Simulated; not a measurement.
**Lattice constants (Å)**

A. Be (hcp, P6₃/mmc)
B. Mg (hcp, P6₃/mmc)
C. Zn (hcp, P6₃/mmc)

Computed with an electronic-structure code (plane waves, PAW), its PAW set soft_1. Each column's cells are at rest at that level. Cells are local rest points, mostly with their start's symmetry. Distinct lengths of the conventional cell; for sheets those of the run's cell.

```tsv
cell	PBE	r2SCAN (own geometry)
A	2.264, 3.563	2.263, 3.565
B	3.194, 5.198	(withheld)
C	2.647, 5.026	(withheld)
```

Q: Fill in the missing entries.

A: 
- B, r2SCAN (own geometry): 3.180, 5.168
- C, r2SCAN (own geometry): 2.610, 4.890

The program is a quantum-chemistry and plane-wave code.
